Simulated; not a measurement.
System: C2H6N, charge 0, multiplicity 2. SMILES: C[CH]N
Coordinates optimised at B3LYP-D3(BJ)/def2-TZVP:
```xyz
9

C      1.2289    -0.2653    -0.0845
C     -0.0679     0.1514     0.5104
N     -1.1869     0.1736    -0.3274
H      1.5845     0.4305    -0.8614
H      2.0033    -0.3268     0.6805
H      1.1541    -1.2515    -0.5578
H     -0.0803     0.8891     1.3029
H     -2.0677     0.3344     0.1386
H     -1.2520    -0.6074    -0.9664
```
Charge 0, spin multiplicity 2.

Wanted: atomisation energy, in kcal/mol. Conventions: valence correlation only; no dispersion term unless named; spin-orbit terms left out; non-relativistic; open shells spin-unrestricted; atomisation electronic, to ground-state atoms. Basis-set limits of correlation are two-point, X^-3; Hartree-Fock from the larger set. The bracket is a focal-point correction in the basis named. First-principles rows: single points at B3LYP-D3(BJ) geometries.

```json
[
 {"species": "C[CH]N", "coefficient": "-1", "E at HF/3-21G, Eh": "-132.88456", "E at PBE/def2-TZVPD, Eh": "-134.39268"},
 {"species": "C atom", "coefficient": "+2", "E at HF/3-21G, Eh": "-37.48107", "E at PBE/def2-TZVPD, Eh": "-37.79605"},
 {"species": "H atom", "coefficient": "+6", "E at HF/3-21G, Eh": "-0.49620", "E at PBE/def2-TZVPD, Eh": "-0.49962"},
 {"species": "N atom", "coefficient": "+1", "E at HF/3-21G, Eh": "-54.10539", "E at PBE/def2-TZVPD, Eh": "-54.53224"}
]
```

Coupled cluster is a level with limits of its own, used here on species with T1 under 0.025 (0.045 for open shells) and stable references: RI-MP2/CBS(cc-pVTZ,cc-pVQZ)+[CCSD(T)-MP2]/cc-pVTZ. Value to compare with, RI-MP2/CBS(cc-pVTZ,cc-pVQZ)+[CCSD(T)-MP2]/cc-pVTZ: 778.2 kcal/mol. 1 Eh = 627.5095 kcal/mol.

**Question.** Compute it at each level from the table, and compare with RI-MP2/CBS(cc-pVTZ,cc-pVQZ)+[CCSD(T)-MP2]/cc-pVTZ.

**Answer.** 
- HF/3-21G: the sum of coefficient times E is 0.83983 Eh, or 527.00 kcal/mol. Result: 527.0 kcal/mol. Its difference against RI-MP2/CBS(cc-pVTZ,cc-pVQZ)+[CCSD(T)-MP2]/cc-pVTZ is -251.2 kcal/mol.
- PBE/def2-TZVPD: the sum of coefficient times E is 1.27062 Eh, or 797.33 kcal/mol. Result: 797.3 kcal/mol. Its difference against RI-MP2/CBS(cc-pVTZ,cc-pVQZ)+[CCSD(T)-MP2]/cc-pVTZ is 19.1 kcal/mol.
